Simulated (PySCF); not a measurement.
Diamond-structure Ge: correlation energy from several methods in one and the same small orbital space (PySCF; 2 atoms at the zone centre, 8 electrons in 22 orbitals, empty ones MP2 natural orbitals of a TZ basis, lattice constant set to 5.48826 Å). Its volume lies 9 % below that of the crystal's usual cell. It tests the methods against each other and lies far from the crystal's limit.

Full CI gives -2.4308 eV per atom.

What share of it do MP2, CCSD, CCSD(T), CCSDT, CCSDT(Q) recover?

MP2 65.2 %; CCSD 97.3 %; CCSD(T) 99.0 %; CCSDT 99.6 %; CCSDT(Q) 99.8 %.

| method | E_corr (eV per atom) | share of full CI (%) | error (meV) |
|---|---|---|---|
| MP2 | -1.5838 | 65.2 | 847 |
| CCSD | -2.3641 | 97.3 | 67 |
| CCSD(T) | -2.4053 | 99.0 | 25 |
| CCSDT | -2.4201 | 99.6 | 11 |
| CCSDT(Q) | -2.4257 | 99.8 | 5 |
| full CI | -2.4308 | 100.0 | 0 |

The Hartree–Fock determinant has a weight of 0.83 in the full CI state.

MP2, (T) and (Q) use filled levels shifted down by the Madelung term, which in so small a cell is a large part of the gap, so these rows hang on it.
